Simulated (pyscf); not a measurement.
## Routes from C₃H₄ (SMILES C1=CC1) + H₂ (SMILES [H][H])

Row 1 breaks two bonds and forms two; row 2 breaks three and forms two, with H₂ taking part and being formed again. Each step was searched with GFN2-xTB (tblite) first. Single points on ωB97X-D3(BJ)/def2-SVP structures (PySCF, gas phase). Energies: ωB97M-D3(BJ)/def2-TZVP, kcal/mol, from the separated reactants, singlet surface; ΔG‡ with ideal gas, 1 atm, RRHO with modes under 100 cm⁻¹ raised to 100, one conformer, R ln 2 for chiral ones without a mode under 150 cm⁻¹.

```
products                              type   ΔE‡     ΔE  ΔG‡ 298 K  ΔG‡ 900 K  ν‡ (cm⁻¹)
-------------  ---------------------------  ----  -----  ---------  ---------  ---------
H₂C=CH–CH₃     concerted two-bond exchange  55.0  -70.0       63.7       81.2      1318i
HC≡C–CH₃ + H₂              multi-bond step  72.3  -22.0       77.1       92.7      1756i
```

Row 1: On the product side the descent stops with propene's methyl group turned away from its preferred position, which is not a separate conformer, 1.9 kcal/mol over the lowest minimum found and 124.8 kcal/mol under the saddle at ωB97X-D3(BJ)/def2-TZVP. 

Plain bond fissions and candidates not yet searched are not listed, and one of them may be faster. Each barrier is that of the saddle found; lower ones may exist. The restricted solution at row 2's saddle is unstable towards spin polarisation, so biradical character is likely there and that row's barrier is less safe. Row 1's saddle is stable in this respect.
